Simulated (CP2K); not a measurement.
# C4H5N (3-butenenitrile) at 3 levels

Wanted: a comparison of 3 runs (HF/3-21G, DFTB2, GFN2-xTB) of C4H5N (3-butenenitrile). 

Program for the calculation: CP2K 2026.2.

### 1 Starting point

C4H5N has 10 atoms, charge 0, and is taken as a singlet. As SMILES, `C=CCC#N`. The C1–H6 distance was set to 1.411 Å, away from the relaxed value.

Bond lengths: C1–C2 1.322 Å, C2–C3 1.502 Å, C3–C4 1.453 Å, C4–N5 1.149 Å, C1–H7 1.083 Å, C2–H8 1.086 Å, C3–H9 1.096 Å, C3–H10 1.096 Å. Some angles: C1–C2–C3 125.6°, C2–C3–C4 113.9°, C3–C4–N5 179.2°, C1–C2–H8 120.3°, C3–C2–H8 114.1°, C2–C1–H7 120.8°, C2–C3–H9 110.1°, C2–C3–H10 110.1°, C4–C3–H9 108.3°, C4–C3–H10 108.3°. A long bond or contact: C1–H6 1.411 Å.

### 2 A single-point energy at HF/3-21G (run 1)

Input file mol.inp:

```
&GLOBAL
    PROJECT_NAME mol
    RUN_TYPE ENERGY
    PRINT_LEVEL MEDIUM
&END GLOBAL

&FORCE_EVAL
    METHOD QUICKSTEP
    &DFT
        BASIS_SET_FILE_NAME ./3_21g.basis
        POTENTIAL_FILE_NAME POTENTIAL
        &QS
            METHOD GAPW
            EPS_DEFAULT 1.0E-10
        &END QS
        &MGRID
            CUTOFF 280
            REL_CUTOFF 50
            NGRIDS 4
        &END MGRID
        &POISSON
            PERIODIC NONE
            POISSON_SOLVER MULTIPOLE
        &END POISSON
        &SCF
            SCF_GUESS ATOMIC
            EPS_SCF 1.0E-07
            MAX_SCF 100
            ADDED_MOS 3
            &DIAGONALIZATION
                ALGORITHM STANDARD
            &END DIAGONALIZATION
            &MIXING
                METHOD DIRECT_P_MIXING
                ALPHA 0.4
            &END MIXING
        &END SCF
        &XC
            &XC_FUNCTIONAL NONE
            &END XC_FUNCTIONAL
            &HF
                FRACTION 1
                &SCREENING
                    EPS_SCHWARZ 1.0E-10
                &END SCREENING
                &MEMORY
                    MAX_MEMORY 1050
                &END MEMORY
            &END HF
        &END XC
        &PRINT
            &MOMENTS
                PERIODIC F
                REFERENCE COM
                MAX_MOMENT 1
            &END MOMENTS
            &MO ON
                ENERGIES T
                OCCUPATION_NUMBERS T
                NDIGITS 6
                &EACH
                    QS_SCF 0
                &END EACH
                ADD_LAST NUMERIC
            &END MO
            &LOWDIN ON
            &END LOWDIN
            &HIRSHFELD OFF
            &END HIRSHFELD
        &END PRINT
    &END DFT
    &SUBSYS
        &CELL
            ABC 10.6 10.8 10.3
            PERIODIC NONE
        &END CELL
        &COORD
            UNIT bohr
            C     -2.1638706    -1.7608355    -0.9653439
            C     -0.6553022    -1.8522982     1.0247267
            C      1.3307999     0.0665297     1.6819734
            C      1.5048437     2.1423938    -0.1068413
            N      1.6225737     3.7707708    -1.5384978
            H     -2.0388255     0.2330032    -2.7304653
            H     -3.5494178    -3.2295306    -1.2986916
            H     -0.7904176    -3.4103774     2.3547159
            H      0.9621144     0.8570021     3.5605502
            H      3.1874559    -0.8433734     1.8034828
        &END COORD
        &TOPOLOGY
            &CENTER_COORDINATES
            &END CENTER_COORDINATES
        &END TOPOLOGY
        &KIND C
            BASIS_SET 3-21G
            POTENTIAL ALL
            LEBEDEV_GRID 194
            RADIAL_GRID 100
        &END KIND
        &KIND N
            BASIS_SET 3-21G
            POTENTIAL ALL
            LEBEDEV_GRID 194
            RADIAL_GRID 100
        &END KIND
        &KIND H
            BASIS_SET 3-21G
            POTENTIAL ALL
            LEBEDEV_GRID 194
            RADIAL_GRID 100
        &END KIND
    &END SUBSYS
&END FORCE_EVAL
```

Command:

```bash
$ OMP_NUM_THREADS=1 cp2k.psmp mol.inp > mol.out
```

Output:

```text
CP2K| version string:                                       CP2K version 2026.2
[...]
 GLOBAL| Method name                                                        CP2K
[...]
 GLOBAL| Run type                                                         ENERGY
[...]
 DFT| Spin restricted Kohn-Sham (RKS) calculation                            RKS
 DFT| Multiplicity                                                             1
[...]
 DFT| Charge                                                                   0
[...]
 QS| Method:                                                                GAPW
[...]
 QS| Density cutoff [a.u.]:                                                140.0
[...]
 QS| Relative density cutoff [a.u.]:                                        25.0
[...]
                             - Atoms:                                         10
[...]
                             - Spherical basis functions:                     55
[...]
 Number of electrons:                                                         36
[...]
     1 P_Mix/Diag. 0.40E+00    0.7     0.79064206      -209.1396162860 -2.09E+02
[...]
    18 DIIS/Diag.  0.21E-06    0.3     0.00000009      -207.5938171295 -1.99E-13
  *** SCF run converged in    18 steps ***
[...]
  Overlap energy of the core charge distribution:               0.00004173043170
  Self energy of the core charge distribution:               -171.30293301373641
  Core Hamiltonian energy:                                    -33.89364865644743
  Hartree energy:                                              67.40354726561358
  Exchange-correlation energy:                                  0.00000000000000
  Hartree-Fock Exchange energy:                               -28.81202809040957
[...]
  Dipole moment [Debye]
    X= -0.3247994E+00 Y= -0.3006564E+01 Z=  0.2494040E+01  Total=      3.9198412
 ENERGY| Total FORCE_EVAL ( QS ) energy [hartree]           -207.593817129533051
[...]
```

It took 7.5 s on 1 thread of Arm Neoverse V1, shared host; peak memory 0.6 GiB.

### 3 The energy at DFTB2 (run 2)

Input file job.inp:

```
&force_eval
    method QUICKSTEP
    &dft
        &qs
            method DFTB
            eps_default 1.0E-10
            &dftb
                self_consistent T
                &parameter
                    param_file_path DFTB/scc
                    param_file_name scc_parameter
                    uff_force_field uff_table
                &end parameter
            &end dftb
        &end qs
        ! cluster boundary conditions
        &poisson
            periodic NONE
            poisson_solver ANALYTIC
        &end poisson
        ! SCF settings
        &scf
            scf_guess ATOMIC
            eps_scf 1.0E-07
            max_scf 30
            &ot
                minimizer DIIS
                preconditioner FULL_ALL
            &end ot
            &outer_scf
                eps_scf 1.0E-07
                max_scf 5
            &end outer_scf
        &end scf
        &print
            &moments
                periodic F
                reference COM
                max_moment 1
            &end moments
            &mo_cubes
                nlumo 5
                nhomo -1
                write_cube F
            &end mo_cubes
            &hirshfeld OFF
            &end hirshfeld
        &end print
    &end dft
    &subsys
        &cell
            abc 13.6 13.8 13.3
            periodic NONE
        &end cell
        &coord
            C      5.750700     5.872850     5.919531
            C      6.549000     5.824450     6.972631
            C      7.600000     6.839850     7.320431
            C      7.692100     7.938350     6.373831
            N      7.754400     8.800050     5.616231
            H      5.816871     6.927944     4.985469
            H      5.017500     5.095650     5.743131
            H      6.477500     4.999950     7.676431
            H      7.404900     7.258150     8.314531
            H      8.582500     6.358350     7.384731
        &end coord
    &end subsys
&end force_eval

&global
    project job
    run_type ENERGY
    print_level MEDIUM
&end global
```

Command:

```bash
$ OMP_NUM_THREADS=1 cp2k.psmp -i job.inp > job.out 2>&1
```

Output:

```text
CP2K| version string:                                       CP2K version 2026.2
[...]
 GLOBAL| Method name                                                        CP2K
[...]
 GLOBAL| Run type                                                         ENERGY
[...]
                             - Atoms:                                         10
[...]
                             - Spherical basis functions:                     25
[...]
 Number of electrons:                                                         26
[...]
     1 OT DIIS     0.15E+00    0.0     0.40655639        -8.1056830602 -8.11E+00
[...]
     9 OT DIIS     0.15E+00    0.0     0.00000005       -11.0579153717 -1.76E-11
  *** SCF run converged in     9 steps ***
[...]
 TB_DIPOLE| Moment [Debye]         -0.14254062      -2.04324168       1.79916199
 TB_DIPOLE| Derivative [a.u.]       0.00000000       0.00000000       0.00000000
 *** WARNING in qs_scf_post_tb.F:608 :: Printing of MO cube files not ***
 *** implemented for TB methods.                                      ***
 ENERGY| Total FORCE_EVAL ( QS ) energy [hartree]            -11.057915371704816
[...]
```

It took 0.6 s on 1 thread of Arm Neoverse V1, shared host.

### 4 The energy at GFN2-xTB (run 3)

Input file qs.inp:

```
&GLOBAL
  PROJECT qs
  RUN_TYPE ENERGY
  PRINT_LEVEL MEDIUM
&END

&FORCE_EVAL
  METHOD QUICKSTEP
  &DFT
    &QS
      METHOD XTB
      EPS_DEFAULT 1.0E-10
      &XTB
        GFN_TYPE TBLITE
        &TBLITE
          METHOD GFN2
        &END
        CHECK_ATOMIC_CHARGES F
      &END
    &END
    &POISSON
      PERIODIC NONE
      POISSON_SOLVER ANALYTIC
    &END
    &SCF
      SCF_GUESS ATOMIC
      EPS_SCF 1.0E-07
      MAX_SCF 150
      ADDED_MOS 8
      &DIAGONALIZATION
        ALGORITHM STANDARD
      &END
      &MIXING
        METHOD DIRECT_P_MIXING
        ALPHA 0.4
      &END
      &SMEAR ON
        METHOD FERMI_DIRAC
        ELECTRONIC_TEMPERATURE [K] 300
      &END
    &END
    &PRINT
      &MOMENTS
        PERIODIC F
        REFERENCE COM
        MAX_MOMENT 1
      &END
      &MO ON
        ENERGIES T
        OCCUPATION_NUMBERS T
        NDIGITS 6
        &EACH
          QS_SCF 0
        &END
        ADD_LAST NUMERIC
      &END
      &HIRSHFELD OFF
      &END
    &END
  &END
  &SUBSYS
    &CELL
      ABC 13.6 13.8 13.3
      PERIODIC NONE
    &END
    &COORD
      C     -1.145071    -0.931794    -0.510838
      C     -0.346771    -0.980194     0.542262
      C      0.704229     0.035206     0.890062
      C      0.796329     1.133706    -0.056538
      N      0.858629     1.995406    -0.814138
      H     -1.078900     0.123300    -1.444900
      H     -1.878271    -1.708994    -0.687238
      H     -0.418271    -1.804694     1.246062
      H      0.509129     0.453506     1.884162
      H      1.686729    -0.446294     0.954362
    &END
    &TOPOLOGY
      &CENTER_COORDINATES
      &END
    &END
  &END
&END
```

Command:

```bash
$ OMP_NUM_THREADS=1 cp2k.psmp qs.inp > qs.out
```

Output:

```text
CP2K| version string:                                       CP2K version 2026.2
[...]
 GLOBAL| Method name                                                        CP2K
[...]
 GLOBAL| Run type                                                         ENERGY
[...]
                             - Atoms:                                         10
[...]
                             - Spherical basis functions:                     25
[...]
 Number of electrons:                                                         26
[...]
  *** SCF run converged in    16 steps ***
[...]
  Fermi energy:                                                -0.25389561260860
[...]
 TB_DIPOLE| Moment [Debye]         -0.09439102      -1.98664218       1.80549308
 TB_DIPOLE| Derivative [a.u.]       0.00000000       0.00000000       0.00000000
[...]
 ENERGY| Total FORCE_EVAL ( QS ) energy [hartree]            -13.918412641198552
[...]
```

Wall time 0.28 s (1 thread of Arm Neoverse V1, shared host).

### 5 The series

| run | level | scheme | iteration cap | energy (Eh) | dipole moment (D) | HOMO energy (eV) | LUMO energy (eV) | wall time |
| --- | --- | --- | --- | --- | --- | --- | --- | --- |
| 1 | HF/3-21G | GAPW | 100 | -207.593817 | 3.92 | -10.54 | 4.57 | 7.5 s |
| 2 | DFTB2 | – | 30 | -11.057915 | 2.73 | – | – | 0.6 s |
| 3 | GFN2-xTB | – | 150 | -13.918413 | 2.69 | -11.42 | -6.01 | 0.28 s |

### 6 What came out

| quantity | value |
| --- | --- |
| run 3: total energy | -13.91841 Eh |
| run 3: dipole moment (from atomic charges alone) | 2.69 D |
| run 3: HOMO energy | -11.42 eV |
| run 3: LUMO energy | -6.01 eV |
| run 3: HOMO–LUMO gap | 5.41 eV |

What this shows: The dipole moment (its size) runs from 2.69 D (GFN2-xTB) to 3.92 D (HF/3-21G). The two ends differ in method and basis and Hamiltonian. Some of these are taken from atomic charges alone. Force-field and semi-empirical energies have zeros of their own, so their totals don't compare. All runs together took 8.4 s, the longest 7.5 s.
